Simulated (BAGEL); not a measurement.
**HF/6-31G(d) (density fitting with cc-pvqz-jkfit, spherical functions) run of C3H6O2 (SMILES C1COCO1)**

Aim: the energy change on altering one bond length of C3H6O2 at HF/6-31G* (density fitting with cc-pvqz-jkfit, spherical functions), from 2 runs. 

The calculation is run with BAGEL 1.2.2.

1 further run of the same task is left out (it didn't finish).

### 1 The molecule

C3H6O2 has 11 atoms, charge 0, and is taken as a singlet. As SMILES, `C1COCO1`. The coordinates come from a PBE0-D4/def2-TZVP relaxation. This is one conformer, not always the lowest.

Bond lengths: C1–C2 1.527 Å, C2–O3 1.412 Å, O3–C4 1.395 Å, C1–O5 1.419 Å, C4–O5 1.407 Å, C1–H6 1.094 Å, C1–H7 1.094 Å, C2–H8 1.089 Å, C2–H9 1.099 Å, C4–H10 1.104 Å, C4–H11 1.092 Å. Some angles: C1–C2–O3 102.9°, C2–C1–O5 103.8°, C2–O3–C4 103.8°, O3–C4–O5 107.1°, C1–O5–C4 107.4°, C1–C2–H8 114.0°, C1–C2–H9 111.3°, O3–C2–H8 108.8°, O3–C2–H9 110.5°, C2–C1–H6 112.5°.

### 2 The energy at HF/6-31G(d) (density fitting with cc-pvqz-jkfit, spherical functions)

The input, job.json:

```json
{ "bagel": [

{
  "title": "molecule",
  "basis": "6-31gs.json",
  "df_basis": "cc-pvqz-jkfit",
  "angstrom": true,
  "geometry": [
    { "atom": "C", "xyz": [    0.016870,    1.007810,   -0.451330 ] },
    { "atom": "C", "xyz": [   -0.004790,   -0.434120,   -0.952120 ] },
    { "atom": "O", "xyz": [   -0.587630,   -1.133270,    0.127610 ] },
    { "atom": "C", "xyz": [   -0.067020,   -0.497850,    1.254910 ] },
    { "atom": "O", "xyz": [   -0.003650,    0.876750,    0.961780 ] },
    { "atom": "H", "xyz": [    0.913380,    1.547890,   -0.769090 ] },
    { "atom": "H", "xyz": [   -0.868390,    1.566670,   -0.769480 ] },
    { "atom": "H", "xyz": [   -0.617960,   -0.586160,   -1.839710 ] },
    { "atom": "H", "xyz": [    1.011500,   -0.804150,   -1.145340 ] },
    { "atom": "H", "xyz": [    0.943920,   -0.877910,    1.481700 ] },
    { "atom": "H", "xyz": [   -0.736210,   -0.665670,    2.101080 ] }
  ]
},
{ "title": "hf" },
{ "title": "print", "file": "orbitals.molden", "orbitals": true }

]}
```

The basis set 6-31G* is read from a file made from the Basis Set Exchange's data (not shown).

The run is started by

```
$ BAGEL_NUM_THREADS=1 BAGEL job.json > job.out
```

The program printed:

```text
* using 1 threads per process

  ===============================================================
  ===============================================================

  *** Geometry ***

  { "atom" : "C", "xyz" : [      0.031880,      1.904485,     -0.852890 ] },
  { "atom" : "C", "xyz" : [     -0.009052,     -0.820368,     -1.799246 ] },
  { "atom" : "O", "xyz" : [     -1.110460,     -2.141570,      0.241148 ] },
  { "atom" : "C", "xyz" : [     -0.126649,     -0.940800,      2.371436 ] },
  { "atom" : "O", "xyz" : [     -0.006898,      1.656817,      1.817501 ] },
  { "atom" : "H", "xyz" : [      1.726038,      2.925088,     -1.453369 ] },
  { "atom" : "H", "xyz" : [     -1.641019,      2.960577,     -1.454106 ] },
  { "atom" : "H", "xyz" : [     -1.167775,     -1.107682,     -3.476548 ] },
  { "atom" : "H", "xyz" : [      1.911458,     -1.519623,     -2.164379 ] },
  { "atom" : "H", "xyz" : [      1.783750,     -1.659009,      2.800007 ] },
  { "atom" : "H", "xyz" : [     -1.391235,     -1.257934,      3.970466 ] },

  Number of auxiliary basis functions:      836

  Since a DF basis is specified, we compute 2- and 3-index integrals:
    o Being stored without compression. Storage requirement is 0.045 GB

  Number of basis functions:       82
  Number of electrons      :       40

    * METHOD: MOLECULE                             0.87

  *** RHF ***

  === Nuclear Repulsion ===
   195.4273269768

      * DIIS with orbital gradients will be used.

  === RHF iteration (6-31gs.json) ===
      0       -266.60250712          0.01888015           0.14
      1       -266.73819943          0.01079460           0.14
      2       -266.78819620          0.00177697           0.13
      3       -266.79011564          0.00025667           0.14
      4       -266.79015766          0.00008812           0.13
      5       -266.79016291          0.00001976           0.14
      6       -266.79016337          0.00000483           0.14
      7       -266.79016339          0.00000177           0.14
      8       -266.79016340          0.00000055           0.13
      9       -266.79016340          0.00000017           0.15
     10       -266.79016340          0.00000006           0.14
     11       -266.79016340          0.00000002           0.13
     12       -266.79016340          0.00000001           0.14
    * SCF iteration converged.

    * Permanent dipole moment:
           (   -0.354613,    -0.035943,     0.552112) a.u.

    * METHOD: HF                                   2.07

    * METHOD: PRINT                                0.02

  ===============================================================
```

Wall time 3.3 s (1 thread of Arm Neoverse V1, shared host); peak memory 0.17 GiB.

### 3 The distorted shape, same level

The input, calc.json:

```json
{ "bagel": [

{
  "title": "molecule",
  "basis": "6-31gs.json",
  "df_basis": "cc-pvqz-jkfit",
  "angstrom": "true",
  "geometry": [
    { "atom": "C", "xyz": [    0.108861,    1.030620,   -0.318169 ] },
    { "atom": "C", "xyz": [    0.087201,   -0.411310,   -0.818959 ] },
    { "atom": "O", "xyz": [   -0.495639,   -1.110460,    0.260771 ] },
    { "atom": "C", "xyz": [    0.024971,   -0.475040,    1.388071 ] },
    { "atom": "O", "xyz": [    0.088341,    0.899560,    1.094941 ] },
    { "atom": "H", "xyz": [    1.005371,    1.570700,   -0.635929 ] },
    { "atom": "H", "xyz": [   -0.776399,    1.589480,   -0.636319 ] },
    { "atom": "H", "xyz": [   -0.617960,   -0.586160,   -1.839710 ] },
    { "atom": "H", "xyz": [    1.103491,   -0.781340,   -1.012179 ] },
    { "atom": "H", "xyz": [    1.035911,   -0.855100,    1.614861 ] },
    { "atom": "H", "xyz": [   -0.644219,   -0.642860,    2.234241 ] }
  ]
},
{
  "title": "hf"
},
{
  "title": "print",
  "file": "orbitals.molden",
  "orbitals": "true"
}

]}
```

The basis set 6-31G* is read from a file made from the Basis Set Exchange's data (not shown).

The run is started by

```
$ BAGEL_NUM_THREADS=1 BAGEL calc.json > calc.out
```

The program printed:

```text
* using 1 threads per process

  ===============================================================
  ===============================================================

  *** Geometry ***

  { "atom" : "C", "xyz" : [      0.205717,      1.947590,     -0.601252 ] },
  { "atom" : "C", "xyz" : [      0.164786,     -0.777263,     -1.547608 ] },
  { "atom" : "O", "xyz" : [     -0.936622,     -2.098465,      0.492786 ] },
  { "atom" : "C", "xyz" : [      0.047188,     -0.897695,      2.623074 ] },
  { "atom" : "O", "xyz" : [      0.166940,      1.699922,      2.069139 ] },
  { "atom" : "H", "xyz" : [      1.899876,      2.968193,     -1.201732 ] },
  { "atom" : "H", "xyz" : [     -1.467181,      3.003682,     -1.202469 ] },
  { "atom" : "H", "xyz" : [     -1.167775,     -1.107682,     -3.476548 ] },
  { "atom" : "H", "xyz" : [      2.085296,     -1.476519,     -1.912741 ] },
  { "atom" : "H", "xyz" : [      1.957588,     -1.615905,      3.051645 ] },
  { "atom" : "H", "xyz" : [     -1.217397,     -1.214829,      4.222104 ] },

  Number of auxiliary basis functions:      836

  Since a DF basis is specified, we compute 2- and 3-index integrals:
    o Being stored without compression. Storage requirement is 0.045 GB

  Number of basis functions:       82
  Number of electrons      :       40

    * METHOD: MOLECULE                             0.88

  *** RHF ***

  === Nuclear Repulsion ===
   194.6998265544

      * DIIS with orbital gradients will be used.

  === RHF iteration (6-31gs.json) ===
      0       -266.58403329          0.01898954           0.15
      1       -266.72148887          0.01093459           0.15
      2       -266.77301606          0.00178459           0.15
      3       -266.77499153          0.00026597           0.14
      4       -266.77503682          0.00009314           0.15
      5       -266.77504270          0.00002108           0.15
      6       -266.77504323          0.00000509           0.15
      7       -266.77504325          0.00000177           0.15
      8       -266.77504326          0.00000054           0.14
      9       -266.77504326          0.00000017           0.13
     10       -266.77504326          0.00000006           0.15
     11       -266.77504326          0.00000002           0.15
     12       -266.77504326          0.00000001           0.14
    * SCF iteration converged.

    * Permanent dipole moment:
           (   -0.380340,    -0.048850,     0.493289) a.u.

    * METHOD: HF                                   2.21

    * METHOD: PRINT                                0.02

  ===============================================================
```

Run time: 3.3 s. Hardware: 1 thread of Arm Neoverse V1, shared host; peak memory 0.17 GiB.

### 4 Summary of results

Level: HF/6-31G* (density fitting with cc-pvqz-jkfit, spherical functions).

```
                                                         quantity          value
                                        first shape: total energy  -266.79016 Eh
                                       first shape: dipole moment         1.67 D
                                         first shape: HOMO energy      -11.43 eV
                                         first shape: LUMO energy        6.31 eV
                                       first shape: HOMO–LUMO gap       17.75 eV
                                    distorted shape: total energy  -266.77504 Eh
                                   distorted shape: dipole moment         1.59 D
                                     distorted shape: HOMO energy      -11.48 eV
                                     distorted shape: LUMO energy        5.91 eV
                                   distorted shape: HOMO–LUMO gap       17.39 eV
energy change with the C2–H8 bond stretched from 1.089 to 1.253 Å       0.411 eV
```

**Reading.** With the C2–H8 bond stretched from 1.089 to 1.253 Å the energy rises by 0.41 eV (9.5 kcal/mol). The first shape isn't relaxed at this level, so the change isn't measured from a minimum.
